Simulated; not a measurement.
Job for the program: R-revPBE/def2-TZVPPD on CH2F2 (SMILES FCF). Files ending in .json are basis or fitting sets from the Basis Set Exchange.

Input:
```yaml
crystal:
  periodic: [false, false, false]
  atoms:
    - {symbol: F, position_ang: [0.75635816, 0.88914306, 2.35940335]}
    - {symbol: C, position_ang: [0.38930304, -0.19003344, 3.14361875]}
    - {symbol: F, position_ang: [-0.71327627, 0.16048036, 3.84364928]}
    - {symbol: H, position_ang: [1.20943077, -0.38860490, 3.83260488]}
    - {symbol: H, position_ang: [0.15119168, -1.02064379, 2.47995361]}
basis:
  gaussian:
    orbitals: def2-TZVPPD.json
hamiltonian:
  xc: {name: revPBE}
scf: {lower_state_search: off}
```

**Question.** What total energy does the run end on?

**Answer.** -239.0165 hartree.
